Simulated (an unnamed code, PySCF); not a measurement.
System: sum formula H₄Si₂OCl (charge 0, doublet). It need not be the lowest isomer of its formula. SMILES: [SiH3]O[SiH]Cl
Structure (B3LYP-D3(BJ)/def2-TZVP (unnamed code) minimum search):
```
O
Si 1 1.6287
Si 1 1.6521 2 145.72
H 3 1.4767 1 107.43 2 166.13
H 3 1.4780 4 110.21 1 -119.29
H 3 1.4795 4 110.03 5 -121.17
H 2 1.4890 1 107.80 3 150.43
Cl 2 2.0795 7 107.40 1 118.09
```
Charge 0, spin multiplicity 2.


Property: enthalpy of formation at 298 K (from the atomisation energy, B3LYP-D3(BJ)/def2-TZVP harmonic zero-point and thermal terms from PySCF, and the atoms' enthalpies of formation in the G2/97 table, which holds older values for B and Si; no spin-orbit terms, and no core term in the frozen-core levels), in eV. Valence correlation only, unless marked. Open shells are spin-unrestricted. Spin-orbit coupling is left out. No relativistic terms. The coupled-cluster limit lacks core correlation, which all-electron functionals hold. CBS marks a two-point X^-3 extrapolation of the correlation energy; Hartree-Fock from the larger set.

```tsv
level	program	enthalpy of formation at 298 K (eV)
HF/6-31G*	unnamed code	3.62
HF/aug-cc-pV(D+d)Z	unnamed code	3.48
HF/aug-cc-pV(T+d)Z	unnamed code	2.71
SVWN5/def2-TZVPD	unnamed code	-7.06
```

### Question
Estimate the value at CCSD(T)/CBS(aug-cc-pV(T+d)Z,aug-cc-pV(Q+d)Z) as computed with the unnamed code.

### Answer
-4.06 eV, so SVWN5/def2-TZVPD differs from it by -3.00 eV.
